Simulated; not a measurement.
We consider bcc K, described by PBE (PAW).

A relaxed, unreconstructed slab of the (310) face has 10 atoms, two equal faces of 44.080 Å² each and an energy of -15377.1961 eV. A bulk cell of 10 atoms with the same orientation and in-plane k mesh has -15377.8402 eV. Energies are extrapolated to zero smearing.

Settings: plane-wave cutoff 500 eV, 12×12×1 k mesh (along the axes of the cell as run), Fermi–Dirac smearing 0.1 eV, scalar-relativistic PAW data made under PBE.

Worked out: γ = (E_slab − N E_bulk per atom)/2A = [-15377.1961 − 10 × (-15377.8402/10)]/(2 × 44.080) = 0.0073 eV/Å². With 16.022 J/m² per eV/Å² this is 0.12 J/m², or 0.32 eV per surface cell and face.

The program is an electronic-structure code.
